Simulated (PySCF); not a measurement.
Below is a simulated gas-phase C 1s photoelectron spectrum of `C[C@@H]1C[C@@H]1C`.

Every computed line was given a Gaussian of 0.7 eV full width at half maximum and an area set by the number of equivalent atoms; the highest printed point is 100. The calculation used delta-SCF UKS SCAN, pcX-2 on the ionised atom, pcseg-1 elsewhere, spin-free X2C in PySCF.

binding energy (eV), intensity and a bar:
```
    289.2          0 
    289.3          0 
    289.4          1 
    289.5          2 
    289.6          4 #
    289.7          8 ###
    289.8         16 #####
    289.9         28 ########
    290.0         43 #############
    290.1         62 ###################
    290.2         80 ########################
    290.3         94 ############################
    290.4        100 ##############################
    290.5         97 #############################
    290.6         85 ##########################
    290.7         68 ####################
    290.8         49 ###############
    290.9         32 ##########
    291.0         19 ######
    291.1         10 ###
    291.2          5 #
    291.3          2 #
    291.4          1 
    291.5          0
```

Task: Count the maxima, the lines and the sites behind this envelope.

Result: The curve has 1 maximum (at 290.4 eV). Under it lie 3 lines from 3 inequivalent carbon sites. At this width some lines have no maximum of their own.

Task: Decompose the envelope and assign each component. Numbering: `[CH3:1][C@@H:2]1[CH2:3][C@@H:4]1[CH3:5]`.

Result: 
| position (eV) | relative area | line | atoms | environment |
| --- | --- | --- | --- | --- |
| 290.23 | 1 | C 1s | C3 | three-membered-ring carbon |
| 290.38 | 2 | C 1s | C2/C4 | three-membered-ring carbon |
| 290.54 | 2 | C 1s | C1/C5 | methyl carbon |

Lowest listed C 1s: C3, bonded to 2 C and 2 H. Highest, 0.31 eV above it: C1/C5, bonded to C and 3 H. Summing the Pauling electronegativity differences to the bonded atoms, each weighted by its formal bond order, gives -0.70 for the lowest site and -1.05 for the highest; the largest sum, -0.35, belongs to C2/C4, 0.16 eV below the top. The smallest sum, -1.05, belongs to C1/C5, 0.31 eV above the lowest.

The curve has no shake-up lines and no vibrational structure. Atoms equivalent by their bonding share one computed value, that of the first of them. Isolated species at its PBE0-D3(BJ)/def2-SVP geometry, gas phase.

The PySCF run behind this (15 atoms in its input) took 22 s on one thread of Intel Xeon Platinum 8488C, with a peak memory of 0.52 GiB. The host was shared with other jobs, which can slow a run.
